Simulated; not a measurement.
The input, for the program:

```yaml
crystal:
  periodic: [false, false, false]
  atoms:
    - {symbol: B, position_ang: [0.107748, -0.088391, 2.093706]}
    - {symbol: Al, position_ang: [-0.057126, 0.119223, 0.070888]}
    - {symbol: N, position_ang: [0.019495, -0.184210, -1.579764]}
    - {symbol: H, position_ang: [0.102603, 0.316434, -2.401366]}
basis:
  gaussian: {orbitals: cc-pVDZ}
magnetization: {spin_polarized: true, initial_magnetization: 2}
correlation: {method: bccd, electrons: outside_noble_gas}
scf: {lower_state_search: off}
```

```sh
$ dft run in.yaml --threads 1 --pin off --events-out ev --progress --plain --max-ram 2393MiB
```

Log:

```
these checks for a lower state are left out or cut short: stability, starts, cluster_reference, orbital_swaps, neighbouring_geometries, increment
495 factors; integrals over basis functions are off by at most 8.5e-4 eV
mean field evaluation 1: about -8738.3354 eV, gradient 3.5e1 eV
mean field evaluation 2: about -8738.3868 eV, gradient 3.5e1 eV
mean field evaluation 4: about -8745.6961 eV, gradient 7.1e0 eV
mean field evaluation 8: about -8746.8649 eV, gradient 7.1e-1 eV
mean field evaluation 16: about -8747.0843 eV, gradient 5.6e-1 eV
mean field -8747.13908773 eV, -321.4514324504 hartree, gradient 2.6e-6 eV, S^2 2.658894; 0 other end points of the search recorded, 0 dependent functions left out
7 core orbitals not correlated: weight in the atoms' cores, before any rotation towards them, 1.000 or more for the frozen orbitals, at most 0.000 for the correlated occupied ones
reference -8747.13908773 eV, -321.4514324504 hartree; 7, 5 occupied and 37, 39 virtual orbitals, 495 factors
second order -6.12256282 eV of doubles, -0.00000000 eV of singles
cycle   1  -6.76554953 eV  change   -6.4e-1 eV  update   1.2e-1
cycle   2  -7.27925891 eV  change   -5.1e-1 eV  update   6.9e-2
cycle   3  -7.50021098 eV  change   -2.2e-1 eV  update   6.1e-2
cycle   4  -7.51141042 eV  change   -1.1e-2 eV  update   4.8e-2
cycle   5  -7.59735525 eV  change   -8.6e-2 eV  update   3.7e-2
...
cycle  67  -7.63044846 eV  change   -2.5e-4 eV  update   3.1e-4
cycle  68  -7.63055609 eV  change   -1.1e-4 eV  update   3.0e-4
cycle  69  -7.62996393 eV  change    5.9e-4 eV  update   3.5e-4
cycle  70  -7.62973975 eV  change    2.2e-4 eV  update   1.5e-4
cycle  71  -7.63011531 eV  change   -3.8e-4 eV  update   9.0e-5
cycle  72  -7.62990934 eV  change    2.1e-4 eV  update   1.5e-4
cycle  73  -7.62975766 eV  change    1.5e-4 eV  update   6.2e-5
cycle  74  -7.62978148 eV  change   -2.4e-5 eV  update   3.4e-5
cycle  75  -7.62976862 eV  change    1.3e-5 eV  update   2.2e-5
cycle  76  -7.62976483 eV  change    3.8e-6 eV  update   1.2e-5
Total energy: -8754.76885257 eV, -321.7318211364 hartree
Checks for a lower state left out: stability, starts, cluster_reference, orbital_swaps, neighbouring_geometries, increment
```

The singles that turn the determinant into the Brueckner one have T1 = 0.263, so far that the spin and state of the result can't be checked.

Ran on 1 thread of Arm Neoverse V2, shared host: 4.8 s wall, 0.15 GiB peak host memory.
